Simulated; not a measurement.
Rock-salt BaS was calculated with PBE (plane waves, PAW).

A relaxed, unreconstructed slab of the (110) face has 16 atoms, two equal faces of 29.224 Å² each and an energy of -54844.5378 eV. A bulk cell of 4 atoms with the same orientation and in-plane k mesh has -13711.7281 eV. Energies are extrapolated to zero smearing.

Run with plane-wave cutoff 500 eV, 4×6×1 k mesh (along the axes of the cell as run), gaussian smearing 0.02 eV, scalar-relativistic PAW data made under PBE.

Worked out: γ = (E_slab − N E_bulk per atom)/2A = [-54844.5378 − 16 × (-13711.7281/4)]/(2 × 29.224) = 0.0406 eV/Å². With 16.022 J/m² per eV/Å² this is 0.65 J/m², or 1.19 eV per surface cell and face.
